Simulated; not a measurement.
## Antifluorite Na₂Se

The numbers are results of PBEsol-D3(BJ) (PAW), not measurements.

Settings: plane-wave cutoff 520 eV, 8×8×8 k mesh, Fermi–Dirac smearing 0.01 eV, scalar-relativistic PAW data made under PBE.

Cell (relaxed at this level):

```
CELL_PARAMETERS angstrom
      0.00000     3.31863     3.31863
      3.31863     0.00000     3.31863
      3.31863     3.31863     0.00000
ATOMIC_POSITIONS crystal
  Na 0.25000 0.25000 0.25000
  Na 0.75000 0.75000 0.75000
  Se 0.00000 0.00000 0.00000
```

```json
{
 "bulk modulus B0": "29.1 GPa",
 "band_gap": "2.17 eV (direct)",
 "pressure derivative B′ of the bulk modulus": "4.3"
}
```

Note: the volume lies 7 % below that of the published cell.

Spin–orbit coupling is not included.

Computed values are for the static lattice.
